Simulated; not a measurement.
Band gap (eV) of 21 crystals (some layered, others built of chains, molecules or frameworks), computed with LDA (plane waves, PAW) and with PBEsol (PAW). The set holds measured phases with no doubt noted on the run or the magnetic state but for the caveats below. 48 more of the class have both values but aren't in it, for one of these reasons: built or high-temperature cells, doubts on the run or the magnetic state, unlike cells, values of zero, database compounds that came out metallic. Solids without a value at one level (not run, failed, or a magnetic order lost), or held back for tests, aren't counted.

All rows, in order of the shift (worked out from unrounded values):

```json
[
 {"solid": "litharge SnO", "LDA": "0.13", "PBEsol": "0.03", "shift (eV)": "-0.10"},
 {"solid": "litharge PbO", "LDA": "1.16", "PBEsol": "1.14", "shift (eV)": "-0.03"},
 {"solid": "SnPSe3 (P2₁/c, No. 14)", "LDA": "1.20", "PBEsol": "1.19", "shift (eV)": "0.00"},
 {"solid": "SnPS3 (Pc, No. 7)", "LDA": "1.68", "PBEsol": "1.69", "shift (eV)": "+0.01"},
 {"solid": "trigonal Te", "LDA": "0.10", "PBEsol": "0.12", "shift (eV)": "+0.02"},
 {"solid": "1T (CdI2-type) ZrSe2", "LDA": "0.16", "PBEsol": "0.18", "shift (eV)": "+0.03"},
 {"solid": "tetradymite Bi2Te3", "LDA": "0.21", "PBEsol": "0.24", "shift (eV)": "+0.03"},
 {"solid": "AsSe (P2₁/c, No. 14)", "LDA": "0.90", "PBEsol": "0.93", "shift (eV)": "+0.03"},
 {"solid": "TlGaTe2 (I4/mcm, No. 140)", "LDA": "0.22", "PBEsol": "0.26", "shift (eV)": "+0.03"},
 {"solid": "TlS (I4/mcm, No. 140)", "LDA": "0.11", "PBEsol": "0.15", "shift (eV)": "+0.04"},
 {"solid": "TlInSe2 (I4/mcm, No. 140)", "LDA": "0.45", "PBEsol": "0.50", "shift (eV)": "+0.04"},
 {"solid": "tetradymite Bi2Se3", "LDA": "0.09", "PBEsol": "0.14", "shift (eV)": "+0.04"},
 {"solid": "trigonal Se", "LDA": "0.92", "PBEsol": "0.97", "shift (eV)": "+0.05"},
 {"solid": "TlGaSe2 (C2/c, No. 15)", "LDA": "1.09", "PBEsol": "1.14", "shift (eV)": "+0.05"},
 {"solid": "Tl4HgI6 (P4/mnc, No. 128)", "LDA": "1.19", "PBEsol": "1.24", "shift (eV)": "+0.05"},
 {"solid": "SnClF (Pnma, No. 62)", "LDA": "3.14", "PBEsol": "3.20", "shift (eV)": "+0.06"},
 {"solid": "1T (CdI2-type) SnSe2", "LDA": "0.38", "PBEsol": "0.45", "shift (eV)": "+0.07"},
 {"solid": "1T (CdI2-type) PbI2", "LDA": "2.04", "PBEsol": "2.12", "shift (eV)": "+0.08"},
 {"solid": "1T (CdI2-type) SnS2", "LDA": "1.18", "PBEsol": "1.28", "shift (eV)": "+0.10"},
 {"solid": "1T (CdI2-type) MgI2", "LDA": "3.33", "PBEsol": "3.43", "shift (eV)": "+0.11"},
 {"solid": "1T (CdI2-type) CdI2", "LDA": "2.16", "PBEsol": "2.27", "shift (eV)": "+0.11"}
]
```

The shift from LDA to PBEsol has a median of +0.04 eV, and eight in ten lie between 0.00 eV and +0.10 eV; PBEsol is the larger in 18 of 21.

The program's runs of these crystals have no spin polarisation.

Density-functional gaps are differences of (generalised) Kohn–Sham levels.

Levels without +SOC have no spin–orbit coupling; where heavier elements are present it shifts gaps, mostly down, and can invert bands. Cells: both levels at the measured cell, with the atoms at their published positions in some crystals (PbI2, PbO and Bi2Te3 among them) and relaxed with PBEsol in others. The program's density-functional and Hartree–Fock values are scalar-relativistic unless marked +SOC, with PAW data made under PBE.
